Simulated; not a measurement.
The gradient vanishes at this geometry of SiH4 (point group Td).

```xyz
5

Si     0.0000     0.0000     0.0000
H      0.0000     0.0000     1.4933
H      1.4079     0.0000    -0.4978
H     -0.7039     1.2193    -0.4978
H     -0.7039    -1.2193    -0.4978
```
Charge 0, spin multiplicity 1.

### Question
Minimum or saddle, according to PBE-D3(BJ)/def2-TZVP, restricted?

### Answer
Minimum. Harmonic wavenumbers (cm⁻¹): 872, 872, 872, 940, 940, 2174 (the lowest ones). The finite-difference Hessian keeps the D3 coordination weights fixed.
